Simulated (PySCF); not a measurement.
C$_{2}$H$_{6}$O, charge -1, doublet, at the geometry of the source list (a state made from the parent by changing its charge; the spin is typed, not shown lowest) (in this run its highest filled SCF level lies above zero, so its values depend strongly on the basis, on diffuse functions most of all). Base run: PySCF with B3LYP/3-21G.

PySCF was given this input:
```python
from pyscf import gto, scf, dft

mol = gto.M(
    atom='''
C     1.16640000    0.05490000   -0.08030000
O    -0.03540000    0.25290000   -0.77830000
C    -1.17010000   -0.02840000   -0.00110000
H     1.26910000   -0.98730000    0.24800000
H     1.22750000    0.70680000    0.80050000
H     1.97150000    0.29950000   -0.76960000
H    -1.17600000   -1.07450000    0.33100000
H    -2.03540000    0.15660000   -0.63370000
H    -1.21760000    0.61960000    0.88340000
''',
    basis='3-21g',
    charge=-1,
    spin=1,
    verbose=4,
)

mf = dft.UKS(mol)
mf.xc = 'b3lyp'
mf.kernel()
```

The base run was repeated with changes; each row names its change, and settings that it needs were set with it.

```
change                                                                                                                  ΔE vs base (mEh)  fitting functions
----------------------------------------------------------------------------------------------------------------------  ----------------  -----------------
base                                                                                                                               0.000                  -
exchange = seminumerical (SGX) (with mf = sgx.sgx_fit(mf, auxbasis='def2-universal-jfit'); with mf.with_df.dfj = True)            -0.778                213
only_dfj = on; auxbasis = def2-universal-jfit                                                                                     -0.777                213
auxbasis = def2-tzvp-ri                                                                                                           -0.271                318
auxbasis = cc-pvdz-jkfit                                                                                                          -0.175                348
auxbasis = def2-svp-ri                                                                                                            -7.872                228
auxbasis = even-tempered beta=1.6                                                                                                 -2.675                297
auxbasis = even-tempered beta=3.0                                                                                                 -6.416                135
auxbasis = even-tempered beta=2.0                                                                                                 -3.338                207
auxbasis = default (with mf = mf.density_fit())                                                                                   -0.094                335
```

A fitting set is made for a task (jfit for Coulomb, jkfit for Coulomb and exchange, ri for correlation) and for a family of orbital bases.

Open shells are given as the SCF converged; they aren't shown to be the lowest states, and a large step between rows can be another state.
